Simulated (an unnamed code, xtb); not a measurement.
One start, two levels: C6H6 (intended: SMILES c1ccccc1), flat, all ring bonds of one length, slightly longer.

```xyz
12

C     -0.0794     1.1070    -1.0162
C      1.1978     0.3290    -0.8494
C      1.2772    -0.7780     0.1668
C      0.0794    -1.1070     1.0162
C     -1.1978    -0.3290     0.8494
C     -1.2772     0.7780    -0.1668
H     -0.1365     1.9033    -1.7470
H      2.0593     0.5657    -1.4604
H      2.1958    -1.3377     0.2867
H      0.1365    -1.9033     1.7470
H     -2.0593    -0.5657     1.4604
H     -2.1958     1.3377    -0.2867
```
Charge 0, spin multiplicity 1.

With GFN2-xTB in xtb the first stationary point (minimum) lies 184.6 kJ/mol below the start; the intended bonds are there; point group D6h.

Task: What does B3LYP (VWN5)-D3(BJ)/def2-TZVP, restricted in the unnamed code give from the same start?

Result: The same connectivity: the first stationary point (minimum) lies 153.6 kJ/mol below the start; the intended bonds are there; point group D6h.
Distances (Å): C1–C2 1.391, C1–C6 1.391, C1–H7 1.083, C2–C3 1.391, C2–H8 1.083, C3–C4 1.391, C3–H9 1.083, C4–C5 1.391, C4–H10 1.083, C5–C6 1.391, C5–H11 1.083, C6–H12 1.083; angles (°): C2–C1–C6 120.0, C2–C1–H7 120.0, C6–C1–H7 120.0, C1–C2–C3 120.0, C1–C2–H8 120.0, C3–C2–H8 120.0, C2–C3–C4 120.0, C2–C3–H9 120.0, C4–C3–H9 120.0, C3–C4–C5 120.0, C3–C4–H10 120.0, C5–C4–H10 120.0, C4–C5–C6 120.0, C4–C5–H11 120.0 (the first ones only).  Bonds are judged by distance (1.2 times the sum of covalent radii, 1.32 for bridging hydrogen, 1.5 where pieces are held stiffly; atoms across a flat four-ring of two O, N, S or halogen bridges, and doubly bridged s-block atoms, are not joined).
